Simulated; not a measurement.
A calculation on Li₃Bi (Fm-3m, No. 225; structure not from a measured cell) returned lattice constant a 6.538 Å, formation enthalpy -0.616 eV/atom.

Task: Which level of theory produced these numbers?
A) PBEsol
B) r²SCAN
C) LDA
D) PBE

Result: C, LDA

The others give: r²SCAN 6.702 Å, -0.625 eV/atom; PBE 6.724 Å, -0.547 eV/atom; PBEsol 6.654 Å, -0.569 eV/atom.

Unless a cell is named, each level is at its own relaxed cell (LDA 17.47, PBE 19.00, PBEsol 18.41, r²SCAN 18.81 Å³/atom).

Caveats: the relaxation could not lower the start's symmetry, so the cell can be a saddle point above a distorted one (r²SCAN, PBE, PBEsol, LDA). The program's density-functional and Hartree–Fock values are scalar-relativistic unless marked +SOC, with PAW data made under PBE.
